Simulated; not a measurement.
Highest harmonic wavenumber: B3LYP/6-31G* against CCSD(T) for 11 alkali and alkaline-earth species (cm⁻¹; each level at its own relaxed geometries; where no basis is named, def2-TZVP; correlated levels with the program's default frozen cores; DFT functionals carry a dispersion term only where D3 is named; B3LYP without a tag has the VWN-RPA local term).

```csv
species,quantity,B3LYP/6-31G*,CCSD(T),B3LYP/6-31G* − CCSD(T)
"[MgCl]+, singlet",highest mode,533,551,-18
"LiCl, singlet",highest mode,632,651,-18
"NaCl, singlet",highest mode,358,363,-5
"[CaCl]+, singlet",highest mode,438,441,-2
"KCl, singlet",highest mode,277,276,+1
"[MgF]+, singlet",highest mode,832,820,+13
"BeCl2, singlet",highest mode,1138,1120,+19
"NaF, singlet",highest mode,568,545,+23
"[CaF]+, singlet",highest mode,732,669,+63
"KF, singlet",highest mode,486,421,+65
"LiF, singlet",highest mode,1015,923,+92
```

Over these rows B3LYP/6-31G* lies above CCSD(T) in 7 and below it in 4. Mean signed difference +21.0 cm⁻¹ (median +13.0), mean absolute 29.0 cm⁻¹. Range: -18 ([MgCl]+, singlet) to +92 (LiF, singlet); nearest: KCl, singlet.

Modes are matched by rank, not by symmetry. CCSD(T) is a level with limits of its own, so these are differences from it and not errors. Atoms up to krypton are treated without relativity. How the rows were picked: each rests on the lowest structure that CCSD(T) found for a species, here main-group singlets alone with hydrogen on one element at most, and only if it has the bonds drawn (isomer and cluster sets apart). 11 such values of this class stand on points that pass the checks (modes over 15 cm⁻¹, clear bonding, no singlet with degenerate open orbitals and, where defined, T1 under 0.022 for singlets or 0.03 for open shells and <S²> within 0.1 of the pure value); d metals and atoms beyond krypton are not taken. For 11 of them B3LYP/6-31G* reaches like points (same bonds, angles within 12°, torsions within 30°, angle sums at three-coordinate atoms within 8°) that pass too. All of them are shown. Differences are taken before rounding.
